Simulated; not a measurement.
## Nudged elastic band run: FH₅SSi

Input:

```yaml
crystal:
  periodic: [false, false, false]
  atoms:
    - { symbol: Si, position_ang: [0.743733, 0.195168, -0.315236] }
    - { symbol: H, position_ang: [1.276791, 0.570313, 1.030042] }
    - { symbol: H, position_ang: [1.786207, -0.55055, -1.084913] }
    - { symbol: H, position_ang: [0.334349, 1.420764, -1.064757] }
    - { symbol: F, position_ang: [-0.558182, -0.776877, -0.122398] }
    - { symbol: S, position_ang: [-3.830034, -0.25895, 1.333496] }
    - { symbol: H, position_ang: [-2.652878, -0.584761, 0.729373] }
    - { symbol: H, position_ang: [-3.535484, -0.993906, 2.442095] }
basis:
  gaussian: { orbitals: "6-31G*" }
hamiltonian:
  xc: blyp
neb:
  order_check: false
  images: 5
  f_tol: 0.03
  max_iterations: 60
  final_atoms:
    - { symbol: Si, position_ang: [-0.50710981, -0.06238831, -1.02845491] }
    - { symbol: H, position_ang: [-0.01657332, 0.49699151, 4.36036991] }
    - { symbol: H, position_ang: [0.3746033, -1.10204685, -0.42204678] }
    - { symbol: H, position_ang: [-0.08198674, 1.32756119, -0.70154505] }
    - { symbol: F, position_ang: [-0.45641312, -0.2747314, -2.64132953] }
    - { symbol: S, position_ang: [-2.50496178, -0.20580602, -0.21909135] }
    - { symbol: H, position_ang: [-2.61989759, -1.56026269, -0.33300638] }
    - { symbol: H, position_ang: [-0.62315895, 0.40188357, 3.93280608] }
  initial_path:
    images:
      - { positions_ang: [[0.743733, 0.195168, -0.315236], [1.276791, 0.570313, 1.030042], [1.786207, -0.55055, -1.084913], [0.334349, 1.420764, -1.064757], [-0.558182, -0.776877, -0.122398], [-3.830034, -0.25895, 1.333496], [-2.652878, -0.584761, 0.729373], [-3.535484, -0.993906, 2.442095]] }
      - { positions_ang: [[0.49574019, 0.11232978, -0.21486328], [0.85956711, 0.38471872, 1.28485079], [1.64679726, -0.41333931, -0.89551618], [0.0109135, 1.33104477, -0.88861743], [-0.6450148, -0.96161285, -0.24336736], [-3.32698437, -0.14265051, 1.15214266], [-2.8116013, -0.64762796, 0.49960668], [-2.66491559, -0.64166163, 2.25346611]] }
      - { positions_ang: [[0.24774738, 0.02949156, -0.11449056], [0.44234323, 0.19912444, 1.53965959], [1.50738752, -0.27612863, -0.70611936], [-0.312522, 1.24132553, -0.71247787], [-0.73184759, -1.1463487, -0.36433671], [-2.82393474, -0.02635102, 0.97078932], [-2.9703246, -0.71049493, 0.26984036], [-1.79434719, -0.28941726, 2.06483723]] }
      - { positions_ang: [[-0.00024543, -0.05334666, -0.01411784], [0.02511934, 0.01353015, 1.79446838], [1.36797778, -0.13891794, -0.51672254], [-0.63595751, 1.1516063, -0.5363383], [-0.81868039, -1.33108455, -0.48530607], [-2.32088511, 0.08994848, 0.78943599], [-3.1290479, -0.77336189, 0.04007404], [-0.92377878, 0.06282712, 1.87620834]] }
      - { positions_ang: [[-0.16920023, -0.05636055, -0.35223019], [0.01122178, 0.17468394, 2.64976889], [1.03685295, -0.45996091, -0.48516395], [-0.45130058, 1.21025793, -0.59140722], [-0.69792463, -0.97896683, -1.20398056], [-2.382244, -0.00863636, 0.45326021], [-2.95933113, -1.03566216, -0.0842861], [-0.82357217, 0.17584593, 2.56174092]] }
      - { positions_ang: [[-0.33815502, -0.05937443, -0.69034255], [-0.00267577, 0.33583773, 3.5050694], [0.70572813, -0.78100388, -0.45360537], [-0.26664366, 1.26890956, -0.64647613], [-0.57716888, -0.62684912, -1.92265504], [-2.44360289, -0.10722119, 0.11708443], [-2.78961436, -1.29796242, -0.20864624], [-0.72336556, 0.28886475, 3.2472735]] }
      - { positions_ang: [[-0.50710981, -0.06238831, -1.02845491], [-0.01657332, 0.49699151, 4.36036991], [0.3746033, -1.10204685, -0.42204678], [-0.08198674, 1.32756119, -0.70154505], [-0.45641312, -0.2747314, -2.64132953], [-2.50496178, -0.20580602, -0.21909135], [-2.61989759, -1.56026269, -0.33300638], [-0.62315895, 0.40188357, 3.93280608]] }
```

Run as:

```bash
$ dft run input.yaml --threads 1 --pin off --max-ram 2048MiB --backend cpu --events-out ev --progress --plain --runs-dir out
```

Output, in part (warnings, iteration lines, the closing report on the highest movable image, with atoms numbered from 0):

```
NEB end point (image 0): max|allowed force component| = 1.680e-2 eV/Å (the criterion of neb.relax_end_points is 1.000e-2)
NEB end point (image 6): max|allowed force component| = 3.482e-3 eV/Å (the criterion of neb.relax_end_points is 1.000e-2)
NEB iter   1: max|band force component| = 2.127e1 eV/Å  barrier→ = 4.9404 eV  barrier← = 5.3685 eV  Δτ_max = 0.1973 Å  (171 SCF iters)
NEB iter   2: max|band force component| = 7.505e0 eV/Å  barrier→ = 2.8196 eV  barrier← = 3.2477 eV  Δτ_max = 0.2000 Å  (151 SCF iters)
NEB iter   3: max|band force component| = 3.796e0 eV/Å  barrier→ = 2.2778 eV  barrier← = 2.7059 eV  Δτ_max = 0.2000 Å  (141 SCF iters)
NEB iter   4: max|band force component| = 1.695e0 eV/Å  barrier→ = 1.9082 eV  barrier← = 2.3363 eV  Δτ_max = 0.1993 Å  (139 SCF iters)
NEB iter   5: max|band force component| = 6.725e-1 eV/Å  barrier→ = 1.6931 eV  barrier← = 2.1212 eV  Δτ_max = 0.2000 Å  (131 SCF iters)
NEB iter   6: max|band force component| = 1.069e0 eV/Å  barrier→ = 1.6268 eV  barrier← = 2.0549 eV  Δτ_max = 0.1003 Å  (138 SCF iters)
NEB iter   7: max|band force component| = 1.174e0 eV/Å  barrier→ = 1.5429 eV  barrier← = 1.9709 eV  CI = image 3  Δτ_max = 0.2000 Å  (135 SCF iters)
NEB iter   8: max|band force component| = 1.140e0 eV/Å  barrier→ = 1.9467 eV  barrier← = 2.3748 eV  CI = image 3  Δτ_max = 0.1986 Å  (135 SCF iters)
NEB iter   9: max|band force component| = 6.496e-1 eV/Å  barrier→ = 2.1746 eV  barrier← = 2.6026 eV  CI = image 3  Δτ_max = 0.2000 Å  (133 SCF iters)
NEB iter  10: max|band force component| = 5.469e-1 eV/Å  barrier→ = 2.1507 eV  barrier← = 2.5788 eV  CI = image 3  Δτ_max = 0.2000 Å  (134 SCF iters)
NEB iter  11: max|band force component| = 3.269e-1 eV/Å  barrier→ = 2.1551 eV  barrier← = 2.5832 eV  CI = image 3  Δτ_max = 0.1009 Å  (140 SCF iters)
NEB iter  12: max|band force component| = 2.387e-1 eV/Å  barrier→ = 2.1312 eV  barrier← = 2.5593 eV  CI = image 3  Δτ_max = 0.0939 Å  (129 SCF iters)
NEB iter  13: max|band force component| = 2.162e-1 eV/Å  barrier→ = 2.1091 eV  barrier← = 2.5372 eV  CI = image 3  Δτ_max = 0.1006 Å  (132 SCF iters)
NEB iter  14: max|band force component| = 1.997e-1 eV/Å  barrier→ = 2.0941 eV  barrier← = 2.5222 eV  CI = image 3  Δτ_max = 0.1000 Å  (133 SCF iters)
NEB iter  15: max|band force component| = 2.566e-1 eV/Å  barrier→ = 2.0870 eV  barrier← = 2.5151 eV  CI = image 3  Δτ_max = 0.0503 Å  (127 SCF iters)
NEB iter  16: max|band force component| = 1.662e-1 eV/Å  barrier→ = 2.0826 eV  barrier← = 2.5107 eV  CI = image 3  Δτ_max = 0.0500 Å  (123 SCF iters)
NEB iter  17: max|band force component| = 9.961e-2 eV/Å  barrier→ = 2.0784 eV  barrier← = 2.5065 eV  CI = image 3  Δτ_max = 0.0452 Å  (128 SCF iters)
NEB iter  18: max|band force component| = 5.999e-2 eV/Å  barrier→ = 2.0759 eV  barrier← = 2.5040 eV  CI = image 3  Δτ_max = 0.0165 Å  (133 SCF iters)
NEB iter  19: max|band force component| = 4.392e-2 eV/Å  barrier→ = 2.0745 eV  barrier← = 2.5026 eV  CI = image 3  Δτ_max = 0.0254 Å  (125 SCF iters)
NEB iter  20: max|band force component| = 2.569e-2 eV/Å  barrier→ = 2.0730 eV  barrier← = 2.5011 eV  CI = image 3  Δτ_max = 0.0216 Å  (128 SCF iters)
NEB iter  21: max|band force component| = 2.647e-2 eV/Å  barrier→ = 2.0722 eV  barrier← = 2.5003 eV  CI = image 3  Δτ_max = 0.0172 Å  (28 SCF iters)
NEB iter  22: max|band force component| = 3.889e-2 eV/Å  barrier→ = 2.0718 eV  barrier← = 2.4999 eV  CI = image 3  Δτ_max = 0.0448 Å  (28 SCF iters)
NEB iter  23: max|band force component| = 2.757e-2 eV/Å  barrier→ = 2.0715 eV  barrier← = 2.4996 eV  CI = image 3  Δτ_max = 0.0162 Å  (132 SCF iters)
NEB iter  24: max|band force component| = 3.157e-2 eV/Å  barrier→ = 2.0711 eV  barrier← = 2.4992 eV  CI = image 3  Δτ_max = 0.0176 Å  (28 SCF iters)
NEB iter  25: max|band force component| = 2.210e-2 eV/Å  barrier→ = 2.0711 eV  barrier← = 2.4992 eV  CI = image 3  Δτ_max = 0.0000 Å  (258 SCF iters)
Total energy: -21508.36882534 eV, -790.4179754354 hartree
Atom 0 at    -0.164165    -0.054522    -0.141237 Å, force     0.000320     0.000117     0.016705 eV/Å
Atom 1 at    -0.146093     0.265681     1.548649 Å, force     0.004204     0.000197    -0.007349 eV/Å
Atom 2 at     1.152648    -0.721598     0.121482 Å, force    -0.002620    -0.001370     0.002020 eV/Å
Atom 3 at    -0.116309     1.386411    -0.499635 Å, force    -0.001438    -0.001003    -0.003968 eV/Å
Atom 4 at    -0.664131    -0.992412    -1.386370 Å, force     0.000250     0.001885    -0.009443 eV/Å
Atom 5 at    -2.596102     0.083177     0.695056 Å, force     0.003399    -0.000235     0.001166 eV/Å
Atom 6 at    -2.716492    -1.217435     1.088727 Å, force     0.001195    -0.000502     0.000804 eV/Å
Atom 7 at    -1.184854     0.271899     1.521030 Å, force    -0.005310     0.000911     0.000066 eV/Å
Dipole moment:     0.178649    -0.045557     0.271682 e Å
```

The run converged. The band force fell under the threshold earlier too, but the program's further tests of the path sent the band on. Neighbouring images differ by up to 2.3 eV, so the band resolves the path poorly. A vibrational analysis at the climbing image gives one clearly imaginary mode, 1234i cm⁻¹: a first-order saddle point. The orbitals stay closed-shell, which can raise the energy where a bond breaks towards radicals; this wasn't checked here.

Final band (atoms are numbered from 1 in the order of the input):

| image | path coordinate (Å) | energy (kJ/mol) | Si1–H2 (Å) | S6–H8 (Å) | Si1–S6 (Å) |
| --- | --- | --- | --- | --- | --- |
| 0 | 0.00 | 0.0 | 1.49 | 1.36 | 4.88 |
| 1 | 1.61 | 1.3 | 1.49 | 1.36 | 4.28 |
| 2 | 3.22 | 13.5 | 1.50 | 1.36 | 3.75 |
| 3 | 4.83 | 199.8 | 1.72 | 1.65 | 2.58 |
| 4 | 6.45 | -21.0 | 2.90 | 2.63 | 2.18 |
| 5 | 8.06 | -40.9 | 4.38 | 3.53 | 2.16 |
| 6 | 9.68 | -41.3 | 5.44 | 4.60 | 2.16 |

Run time: 3.4 min on 1 thread of Arm Neoverse V1, on a shared host, peak memory 0.11 GiB.
